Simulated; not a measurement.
**C₂H₃F₂O radical: an energy map over two coordinates**

How does the energy of C₂H₃F₂O, SMILES F[CH]OCF, spin multiplicity 2 change over two coordinates at once? A grid of runs gives the map.

Program: an electronic-structure code. Level of theory: UKS PBE0-D4/def2-SVP. These are calculated values, not measurements.

## 1. The starting structure

SMILES `F[CH]OCF`, 8 atoms, charge 0, spin multiplicity 2.

Atoms are counted from 1 here; the program's logs count them from 0.

Bond lengths: F1–C2 1.356 Å, C2–O3 1.361 Å, C2–H6 1.106 Å, O3–C4 1.408 Å, C4–F5 1.370 Å, C4–H7 1.112 Å, C4–H8 1.110 Å. Angles: F1–C2–O3 114.4°, F1–C2–H6 113.5°, O3–C2–H6 112.5°, C2–O3–C4 116.7°, O3–C4–F5 110.7°, O3–C4–H7 110.6°, O3–C4–H8 105.8°, F5–C4–H7 108.7°, F5–C4–H8 109.4°, H7–C4–H8 111.6°.

Coordinates:

| atom | x (Å) | y (Å) | z (Å) |
| --- | --- | --- | --- |
| F1 | 0.7327 | -0.2431 | 1.7615 |
| C2 | 0.1520 | 0.7629 | 1.0623 |
| O3 | -0.6625 | 0.3494 | 0.0534 |
| C4 | -0.0874 | -0.4881 | -0.9217 |
| F5 | 0.6278 | 0.2465 | -1.8305 |
| H6 | -0.3237 | 1.5286 | 1.7028 |
| H7 | 0.5922 | -1.2310 | -0.4491 |
| H8 | -0.9388 | -0.9824 | -1.4345 |

This geometry comes from a loose relaxation at PBE in a small basis, which is not shown.

## 2. The minimum at this level

Input file input.yaml:

```yaml
crystal:
  periodic: [false, false, false]
  atoms:
    - { symbol: F, position_ang: [0.732682, -0.243067, 1.761451] }
    - { symbol: C, position_ang: [0.151986, 0.762892, 1.062319] }
    - { symbol: O, position_ang: [-0.662542, 0.349448, 0.053395] }
    - { symbol: C, position_ang: [-0.087429, -0.4881, -0.921717] }
    - { symbol: F, position_ang: [0.627805, 0.246489, -1.83047] }
    - { symbol: H, position_ang: [-0.323676, 1.528589, 1.702848] }
    - { symbol: H, position_ang: [0.592184, -1.231045, -0.449085] }
    - { symbol: H, position_ang: [-0.938811, -0.982404, -1.434541] }
magnetization:
  spin_polarized: true
  initial_magnetization: 1
basis:
  gaussian: { orbitals: def2-SVP }
hamiltonian:
  xc: pbe0
  dispersion: d4
output:
  forces: true
relax:
  f_tol: 0.003
  max_steps: 120
```

Started as:

```sh
dft run input.yaml --threads 1 --pin off --max-ram 2560MiB --backend cpu --events-out ev --progress --plain --runs-dir out
```

Log:

```text
Warning: RAYON_NUM_THREADS=1 ignored (pool sized by the plan → 1); use --threads N
The last accepted step is kept in <dir> (removed where the run ends without a failure and the disk answers)
Engine: dft, aarch64-unknown-linux-gnu
Functional definition: PBE0
  parameter a = 0.25
  parameter kappa = 0.804
  parameter beta = 0.06672455060314922
  exchange = (1 - a)*pbe_x(kappa = kappa, mu = beta*pi^2/3) + a*exact_x
  correlation = pbe_c(beta = beta)
919 factors; integrals over basis functions are off by at most 2.8e-4 eV
mean field evaluation 1: about -9582.5904 eV, gradient 2.2e1 eV
mean field evaluation 2: about -9582.3084 eV, gradient 2.5e1 eV
mean field evaluation 4: about -9584.2544 eV, gradient 1.2e0 eV
mean field evaluation 8: about -9584.3059 eV, gradient 4.7e-2 eV
mean field evaluation 16: about -9584.3059 eV, gradient 5.0e-5 eV
mean field -9584.30588345 eV, -352.2167447410 hartree, gradient 5.0e-5 eV, S^2 0.752459; 0 other end points of the search recorded, 0 dependent functions left out
the calculation of the forces begins
reference -9584.30590181 eV, -352.2167454155 hartree; 21, 20 occupied and 64, 65 virtual orbitals, 919 factors
relax step   1: F+E_penalty+E_count = -9584.39437805 eV  Δ(F+E_penalty+E_count) = +0.000e0 eV  max|allowed force component| = 7.138e-1 eV/Å  Δτ_max = 0.0000 Å  (29 SCF iters, accepted)
these checks for a lower state are left out or cut short: starts, cluster_reference, orbital_swaps, neighbouring_geometries, increment
919 factors; integrals over basis functions are off by at most 2.7e-4 eV
mean field -9584.33093742 eV, -352.2176654573 hartree, gradient 2.7e-5 eV, S^2 0.752419; 0 other end points of the search recorded, 0 dependent functions left out
the calculation of the forces begins
reference -9584.33095570 eV, -352.2176661291 hartree; 21, 20 occupied and 64, 65 virtual orbitals, 919 factors
relax step   2: F+E_penalty+E_count = -9584.41970603 eV  Δ(F+E_penalty+E_count) = -2.533e-2 eV  max|allowed force component| = 3.032e-1 eV/Å  Δτ_max = 0.0197 Å  (33 SCF iters, accepted)
these checks for a lower state are left out or cut short: starts, cluster_reference, orbital_swaps, neighbouring_geometries, increment
919 factors; integrals over basis functions are off by at most 2.6e-4 eV
mean field -9584.33506243 eV, -352.2178170488 hartree, gradient 1.3e-5 eV, S^2 0.752432; 0 other end points of the search recorded, 0 dependent functions left out
the calculation of the forces begins
reference -9584.33508067 eV, -352.2178177189 hartree; 21, 20 occupied and 64, 65 virtual orbitals, 919 factors
relax step   3: F+E_penalty+E_count = -9584.42395641 eV  Δ(F+E_penalty+E_count) = -4.250e-3 eV  max|allowed force component| = 4.379e-2 eV/Å  Δτ_max = 0.0115 Å  (34 SCF iters, accepted)
these checks for a lower state are left out or cut short: starts, cluster_reference, orbital_swaps, neighbouring_geometries, increment
919 factors; integrals over basis functions are off by at most 2.6e-4 eV
mean field evaluation 32: about -9584.2894 eV, gradient 2.1e-1 eV
mean field -9584.33518183 eV, -352.2178214366 hartree, gradient 2.7e-5 eV, S^2 0.752429; 0 other end points of the search recorded, 0 dependent functions left out
the calculation of the forces begins
reference -9584.33520007 eV, -352.2178221067 hartree; 21, 20 occupied and 64, 65 virtual orbitals, 919 factors
relax step   4: F+E_penalty+E_count = -9584.42406761 eV  Δ(F+E_penalty+E_count) = -1.112e-4 eV  max|allowed force component| = 1.173e-2 eV/Å  Δτ_max = 0.0039 Å  (25 SCF iters, accepted)
these checks for a lower state are left out or cut short: starts, cluster_reference, orbital_swaps, neighbouring_geometries, increment
919 factors; integrals over basis functions are off by at most 2.6e-4 eV
mean field -9584.33524128 eV, -352.2178236212 hartree, gradient 1.2e-5 eV, S^2 0.752431; 0 other end points of the search recorded, 0 dependent functions left out
the calculation of the forces begins
reference -9584.33525952 eV, -352.2178242914 hartree; 21, 20 occupied and 64, 65 virtual orbitals, 919 factors
relax step   5: F+E_penalty+E_count = -9584.42412251 eV  Δ(F+E_penalty+E_count) = -5.489e-5 eV  max|allowed force component| = 8.696e-3 eV/Å  Δτ_max = 0.0053 Å  (26 SCF iters, accepted)
these checks for a lower state are left out or cut short: starts, cluster_reference, orbital_swaps, neighbouring_geometries, increment
919 factors; integrals over basis functions are off by at most 2.6e-4 eV
mean field -9584.33524652 eV, -352.2178238137 hartree, gradient 1.2e-5 eV, S^2 0.752430; 0 other end points of the search recorded, 0 dependent functions left out
the calculation of the forces begins
reference -9584.33526475 eV, -352.2178244838 hartree; 21, 20 occupied and 64, 65 virtual orbitals, 919 factors
relax step   6: F+E_penalty+E_count = -9584.42413739 eV  Δ(F+E_penalty+E_count) = -1.488e-5 eV  max|allowed force component| = 5.178e-3 eV/Å  Δτ_max = 0.0031 Å  (25 SCF iters, accepted)
these checks for a lower state are left out or cut short: starts, cluster_reference, orbital_swaps, neighbouring_geometries, increment
919 factors; integrals over basis functions are off by at most 2.6e-4 eV
mean field -9584.33523652 eV, -352.2178234464 hartree, gradient 8.6e-6 eV, S^2 0.752431; 0 other end points of the search recorded, 0 dependent functions left out
the calculation of the forces begins
reference -9584.33525474 eV, -352.2178241160 hartree; 21, 20 occupied and 64, 65 virtual orbitals, 919 factors
relax step   7: F+E_penalty+E_count = -9584.42415034 eV  Δ(F+E_penalty+E_count) = -1.295e-5 eV  max|allowed force component| = 1.498e-3 eV/Å  Δτ_max = 0.0063 Å  (26 SCF iters, accepted)
these checks for a lower state are left out or cut short: starts, cluster_reference, orbital_swaps, neighbouring_geometries, increment
919 factors; integrals over basis functions are off by at most 2.6e-4 eV
mean field -9584.33522623 eV, -352.2178230681 hartree, gradient 2.6e-5 eV, S^2 0.752430; 0 other end points of the search recorded, 0 dependent functions left out
the calculation of the forces begins
reference -9584.33524444 eV, -352.2178237375 hartree; 21, 20 occupied and 64, 65 virtual orbitals, 919 factors
relax step   8: F+E_penalty+E_count = -9584.42415386 eV  Δ(F+E_penalty+E_count) = -3.518e-6 eV  max|allowed force component| = 2.013e-3 eV/Å  Δτ_max = 0.0038 Å  (25 SCF iters, accepted)
919 factors; integrals over basis functions are off by at most 2.6e-4 eV
mean field evaluation 64: about -9582.5937 eV, gradient 2.2e1 eV
mean field -9584.33522623 eV, -352.2178230681 hartree, gradient 2.6e-5 eV, S^2 0.752430; 1 other end points of the search recorded, 0 dependent functions left out
the calculation of the forces begins
reference -9584.33524444 eV, -352.2178237375 hartree; 21, 20 occupied and 64, 65 virtual orbitals, 919 factors
Total energy: -9584.42417207 eV, -352.2210917675 hartree
Atom 0 at     0.742012    -0.223916     1.736789 Å, force     0.000823     0.000041    -0.000295 eV/Å
Atom 1 at     0.146460     0.758249     1.050319 Å, force    -0.000934    -0.000154     0.002013 eV/Å
Atom 2 at    -0.660111     0.328622     0.060649 Å, force     0.000724     0.000040    -0.002006 eV/Å
Atom 3 at    -0.090993    -0.487485    -0.910082 Å, force    -0.000393     0.000152    -0.000261 eV/Å
Atom 4 at     0.630253     0.250010    -1.788488 Å, force    -0.000340    -0.000539     0.000365 eV/Å
Atom 5 at    -0.321076     1.519544     1.684759 Å, force     0.000150     0.000238     0.000048 eV/Å
Atom 6 at     0.574891    -1.237061    -0.451775 Å, force    -0.000248     0.000284    -0.000003 eV/Å
Atom 7 at    -0.929237    -0.965162    -1.437970 Å, force     0.000219    -0.000061     0.000138 eV/Å
Dipole moment:    -0.179178    -0.158806     0.067511 e Å
```

It took 42 s on 1 thread of Arm Neoverse V2, shared host; peak memory 0.21 GiB.

Step by step:

```
step  energy from step 1 (eV)  largest force component (eV/Å)
   1                   0.0000                          0.7138
   2                  -0.0253                          0.3032
   3                  -0.0296                          0.0438
   4                  -0.0297                          0.0117
   5                  -0.0297                          0.0087
   6                  -0.0298                          0.0052
   7                  -0.0298                          0.0015
   8                  -0.0298                          0.0020
```

Close pairs (by a distance rule), those that changed most:

```csv
bond,before (Å),after (Å),change (Å)
O3–C4,1.408,1.390,-0.018
F1–C2,1.356,1.338,-0.018
C4–F5,1.370,1.355,-0.015
C2–O3,1.361,1.347,-0.014
C4–H8,1.110,1.100,-0.010
C2–H6,1.106,1.096,-0.010
C4–H7,1.112,1.102,-0.010
```

## 3. Setting up the map

- angle C2–O3–C4 (carried through 180): 15 values from 99.1 to 260.9 °
- change of the bonds O3–C2, O3–C4, all alike: 15 values from −0.151 to 0.233 Å

Nothing else is relaxed (all other coordinates rigid). Energies count from the relaxed molecule at the same level. Points are written as (first, second).

Below, 3 of the grid's runs; all are launched alike.

## 4. Grid point (122.2°, −0.014 Å)

Input file input.yaml:

```yaml
crystal:
  periodic: [false, false, false]
  atoms:
    - { symbol: F, position_ang: [0.685348, -0.177467, 1.781535] }
    - { symbol: C, position_ang: [0.091637, 0.782938, 1.063412] }
    - { symbol: O, position_ang: [-0.660111, 0.328622, 0.060649] }
    - { symbol: C, position_ang: [-0.15153, -0.48203, -0.928142] }
    - { symbol: F, position_ang: [0.55543, 0.24747, -1.824651] }
    - { symbol: H, position_ang: [-0.416723, 1.53893, 1.672281] }
    - { symbol: H, position_ang: [0.511924, -1.252338, -0.501803] }
    - { symbol: H, position_ang: [-1.019623, -0.933649, -1.430088] }
magnetization:
  spin_polarized: true
  initial_magnetization: 1
basis:
  gaussian: { orbitals: def2-SVP }
hamiltonian:
  xc: pbe0
  dispersion: d4
output:
  forces: true
```

Started as:

```sh
dft run input.yaml --threads 1 --pin off --max-ram 2560MiB --backend cpu --events-out ev --progress --plain --runs-dir out
```

Log, shortened:

```text
Warning: RAYON_NUM_THREADS=1 ignored (pool sized by the plan → 1); use --threads N
[...]
[... 1 set-up line as earlier in the session ...]
[...]
835 factors; integrals over basis functions are off by at most 1.1e-3 eV
[...]
mean field -9584.30991765 eV, -352.2168929950 hartree, gradient 3.6e-5 eV, S^2 0.752412; 0 other end points of the search recorded, 0 dependent functions left out
[...]
reference -9584.30993605 eV, -352.2168936712 hartree; 21, 20 occupied and 64, 65 virtual orbitals, 835 factors
Total energy: -9584.39839967 eV, -352.2201446491 hartree
Atom 0 at     0.685348    -0.177467     1.781535 Å, force     0.045460    -0.040384     0.033049 eV/Å
Atom 1 at     0.091637     0.782938     1.063412 Å, force     0.456093     0.005102     0.181399 eV/Å
Atom 2 at    -0.660111     0.328622     0.060649 Å, force    -0.926490     0.231282    -0.115932 eV/Å
Atom 3 at    -0.151530    -0.482030    -0.928142 Å, force     0.343984    -0.149391    -0.016312 eV/Å
Atom 4 at     0.555430     0.247470    -1.824651 Å, force     0.038240     0.001969    -0.060236 eV/Å
Atom 5 at    -0.416723     1.538930     1.672281 Å, force    -0.001635     0.000707     0.000673 eV/Å
Atom 6 at     0.511924    -1.252338    -0.501803 Å, force     0.035354    -0.039686    -0.013178 eV/Å
Atom 7 at    -1.019623    -0.933649    -1.430088 Å, force     0.008993    -0.009599    -0.009464 eV/Å
Dipole moment:    -0.201365    -0.160233     0.053503 e Å
```

It took 4.7 s on 1 thread of Arm Neoverse V2, shared host; peak memory 0.2 GiB.

Energy on the map's scale: 0.6 kcal/mol.

## 5. Grid point (99.1°, −0.151 Å)

Input file input.yaml:

```yaml
crystal:
  periodic: [false, false, false]
  atoms:
    - { symbol: F, position_ang: [0.779165, -0.443106, 1.426005] }
    - { symbol: C, position_ang: [0.190364, 0.612665, 0.852219] }
    - { symbol: O, position_ang: [-0.660111, 0.328622, 0.060649] }
    - { symbol: C, position_ang: [0.011635, -0.378659, -0.703393] }
    - { symbol: F, position_ang: [0.77601, 0.390931, -1.515274] }
    - { symbol: H, position_ang: [-0.126544, 1.382541, 1.564634] }
    - { symbol: H, position_ang: [0.672931, -1.052845, -0.134649] }
    - { symbol: H, position_ang: [-0.710177, -0.943635, -1.311082] }
magnetization:
  spin_polarized: true
  initial_magnetization: 1
basis:
  gaussian: { orbitals: def2-SVP }
hamiltonian:
  xc: pbe0
  dispersion: d4
output:
  forces: true
```

Started as:

```sh
dft run input.yaml --threads 1 --pin off --max-ram 2560MiB --backend cpu --events-out ev --progress --plain --runs-dir out
```

Log, shortened:

```text
Warning: RAYON_NUM_THREADS=1 ignored (pool sized by the plan → 1); use --threads N
[...]
[... 1 set-up line as earlier in the session ...]
[...]
830 factors; integrals over basis functions are off by at most 9.5e-4 eV
[...]
mean field -9581.80806143 eV, -352.1249514750 hartree, gradient 3.6e-5 eV, S^2 0.752135; 0 other end points of the search recorded, 0 dependent functions left out
[...]
reference -9581.80807869 eV, -352.1249521089 hartree; 21, 20 occupied and 64, 65 virtual orbitals, 830 factors
Total energy: -9581.90018590 eV, -352.1283369865 hartree
Atom 0 at     0.779165    -0.443106     1.426005 Å, force     0.730220    -0.103429     2.543835 eV/Å
Atom 1 at     0.190364     0.612665     0.852219 Å, force     5.783736     5.641216     9.727866 eV/Å
Atom 2 at    -0.660111     0.328622     0.060649 Å, force    -9.820401     1.844889    -1.461778 eV/Å
Atom 3 at     0.011635    -0.378659    -0.703393 Å, force     2.292971    -7.039242    -8.496343 eV/Å
Atom 4 at     0.776010     0.390931    -1.515274 Å, force     0.495990     0.334566    -0.813931 eV/Å
Atom 5 at    -0.126544     1.382541     1.564634 Å, force     0.478379     0.059631     0.442489 eV/Å
Atom 6 at     0.672931    -1.052845    -0.134649 Å, force    -0.211711    -0.364051    -1.397709 eV/Å
Atom 7 at    -0.710177    -0.943635    -1.311082 Å, force     0.250815    -0.373579    -0.544428 eV/Å
Dipole moment:    -0.244212    -0.104144     0.135292 e Å
```

It took 5 s on 1 thread of Arm Neoverse V2, shared host; peak memory 0.2 GiB.

That is 58.2 kcal/mol from the zero.

## 6. Point (237.8°, 0.205 Å)

Input file input.yaml:

```yaml
crystal:
  periodic: [false, false, false]
  atoms:
    - { symbol: F, position_ang: [-1.080184, 0.758916, 2.413933] }
    - { symbol: C, position_ang: [-1.233746, 1.242966, 1.175917] }
    - { symbol: O, position_ang: [-0.660111, 0.328622, 0.060649] }
    - { symbol: C, position_ang: [-1.559599, -0.21498, -1.139188] }
    - { symbol: F, position_ang: [-1.325451, 0.495291, -2.268958] }
    - { symbol: H, position_ang: [-2.249329, 1.59457, 0.96228] }
    - { symbol: H, position_ang: [-1.344027, -1.276985, -1.341631] }
    - { symbol: H, position_ang: [-2.604477, -0.070122, -0.828154] }
magnetization:
  spin_polarized: true
  initial_magnetization: 1
basis:
  gaussian: { orbitals: def2-SVP }
hamiltonian:
  xc: pbe0
  dispersion: d4
output:
  forces: true
```

Started as:

```sh
dft run input.yaml --threads 1 --pin off --max-ram 2560MiB --backend cpu --events-out ev --progress --plain --runs-dir out
```

Log, shortened:

```text
Warning: RAYON_NUM_THREADS=1 ignored (pool sized by the plan → 1); use --threads N
[...]
[... 1 set-up line as earlier in the session ...]
[...]
837 factors; integrals over basis functions are off by at most 1.3e-3 eV
[...]
mean field -9582.88539017 eV, -352.1645425757 hartree, gradient 7.9e-5 eV, S^2 0.753082; 0 other end points of the search recorded, 0 dependent functions left out
[...]
reference -9582.88540737 eV, -352.1645432078 hartree; 21, 20 occupied and 64, 65 virtual orbitals, 837 factors
Total energy: -9582.96808480 eV, -352.1675815473 hartree
Atom 0 at    -1.080184     0.758916     2.413933 Å, force     0.053399     0.194592    -1.445649 eV/Å
Atom 1 at    -1.233746     1.242966     1.175917 Å, force     1.228440    -3.141577    -2.828590 eV/Å
Atom 2 at    -0.660111     0.328622     0.060649 Å, force    -2.778764     0.758996     0.587034 eV/Å
Atom 3 at    -1.559599    -0.214980    -1.139188 Å, force     1.105064     2.174067     2.209700 eV/Å
Atom 4 at    -1.325451     0.495291    -2.268958 Å, force     0.088600    -0.306877     0.936262 eV/Å
Atom 5 at    -2.249329     1.594570     0.962280 Å, force    -0.131310     0.149420     0.015563 eV/Å
Atom 6 at    -1.344027    -1.276985    -1.341631 Å, force     0.505447     0.168516     0.497243 eV/Å
Atom 7 at    -2.604477    -0.070122    -0.828154 Å, force    -0.070877     0.002863     0.028437 eV/Å
Dipole moment:    -0.534126    -0.157894    -0.065170 e Å
```

Run time: 4.7 s. Hardware: 1 thread of Arm Neoverse V2, shared host; peak memory 0.2 GiB.

That is 33.6 kcal/mol from the zero.

(Part 1 of 2 ends here.)
